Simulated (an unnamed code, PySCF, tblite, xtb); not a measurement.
System: H2Si, triplet (an excited state: the ground state is a singlet): symmetric bend, bond length relaxed. Scanned: H-Si-H angle. Other coordinates (Si-H bond length) were minimised at PBE0/def2-TZVP.

Cartesian coordinates as functions of the variables (Å; names that start with a are angles):
```
Si  0  0  0
H  r*sin(a/2)  0  r*cos(a/2)
H  -r*sin(a/2)  0  r*cos(a/2)
```

Levels of theory: UHF/def2-SVP (PySCF); GFN2-xTB, 300 K electronic temperature (tblite); UKS-B3LYP/6-31G* = PySCF 2.14.0 with unrestricted B3LYP/6-31G*, spherical d; GFN1-xTB (xtb); CCSDT(Q)/cc-pVDZ = CCSDT(Q) on UHF/cc-pVDZ, frozen core run with the unnamed code; FCI/cc-pVDZ = full CI/cc-pVDZ, frozen core (unnamed code).

Energies in eV, each method relative to its own lowest point.

| a / ° | UHF | GFN2-xTB | UKS-B3LYP/6-31G* | GFN1-xTB | CCSDT(Q)/cc-pVDZ | FCI/cc-pVDZ |
|---|---|---|---|---|---|---|
| 171.64 | 1.094 | 0.484 | 0.946 | 0.776 | 0.956 | 0.956 |
| 165.82 | 0.940 | 0.410 | 0.824 | 0.652 | 0.821 | 0.821 |
| 156.48 | 0.651 | 0.269 | 0.580 | 0.469 | 0.569 | 0.569 |
| 146.01 | 0.358 | 0.135 | 0.322 | 0.297 | 0.311 | 0.311 |
| 141.26 | 0.248 | 0.088 | 0.224 | 0.230 | 0.215 | 0.215 |
| 131.41 | 0.079 | 0.021 | 0.072 | 0.114 | 0.067 | 0.067 |
| 122.26 | 0.001 | 0.000 | 0.001 | 0.038 | 0.000 | 0.000 |
| 114.59 | 0.000 | 0.017 | 0.000 | 0.004 | 0.001 | 0.001 |
| 109.95 | 0.031 | 0.045 | 0.027 | 0.000 | 0.030 | 0.030 |
| 102 | 0.143 | 0.130 | 0.126 | 0.028 | 0.130 | 0.130 |
| 91.97 | 0.400 | 0.324 | 0.356 | 0.147 | 0.360 | 0.361 |
| 85.04 | 0.661 | 0.534 | 0.592 | 0.301 | 0.594 | 0.594 |
| 75.11 | 1.167 | 0.990 | 1.057 | 0.662 | 1.044 | 1.044 |
| 66.93 | 1.707 | 1.562 | 1.566 | 1.130 | 1.522 | 1.522 |

The scan ran from 180.0 to 60.0; beyond the range shown the relaxed coordinates jump or full CI changes its symmetry label.
